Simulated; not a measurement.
Results of r²SCAN (plane waves, PAW) for Al₂CdS₄ (I-4, No. 82).

Settings: plane-wave cutoff 560 eV, 10×10×10 k mesh, Fermi–Dirac smearing 0.01 eV, scalar-relativistic PAW data made under PBE.

Cell (relaxed at this level):

```
Al2CdS4
1.0
   -2.79849     2.79849     5.08228
    2.79849    -2.79849     5.08228
    2.79849     2.79849    -5.08228
Al Cd S
2 1 4
Cartesian
  0.00000   0.00000   5.08228
  2.79849   0.00000   2.54114
  0.00000   0.00000   0.00000
  1.23252  -1.32148   6.44345
  1.56597   4.11997   1.36116
  1.47700   1.56597  -1.36116
  1.32148   1.23252   3.72112
```

Give the computed bulk modulus, band gap, smallest direct gap on the k points sampled and pressure derivative B′ of the bulk modulus.


- bulk modulus = 43.9 GPa
- band gap = 3.36 eV
- smallest direct gap on the k points sampled = 3.45 eV
- pressure derivative B′ of the bulk modulus = 3.6

Note: the bulk modulus comes from volumes at which shape and atoms were relaxed.

Spin–orbit coupling is not included.

The computed numbers hold no vibrational or temperature effects.

It cost about 30 core-minutes (a rough figure) of CPU time.
